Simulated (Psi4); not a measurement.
Here is a job for Psi4.
```
memory 2 GB

molecule {
1 2
C     1.27989193    0.12352179    0.00919112
C     0.00825223    0.47486055    0.00924347
H     1.58086326   -0.91147352   -0.00926160
H     2.07459801    0.84971927    0.02748105
H    -0.26659719    1.52209281    0.02807201
C    -1.13573952   -0.48243353   -0.01537878
H    -0.78376375   -1.51090673   -0.03343425
H    -1.76443256   -0.33959044    0.86334919
H    -1.75509560   -0.30553422   -0.89454124
}

set {
  basis cc-pvdz
  reference uks
}

energy('cam-b3lyp')
print_variables()
```

**Question.** What does this run give for the nuclear repulsion energy, <S^2>, total energy, number of basis functions?

**Answer.** 
```json
{
  "nuclear_repulsion_energy": "71.2486 Eh",
  "<S^2>": "0.752",
  "total_energy": "-117.4705 Eh",
  "number_of_basis_functions": "72"
}
```

These values belong to the state on which the SCF converged, which isn't shown to be the lowest.
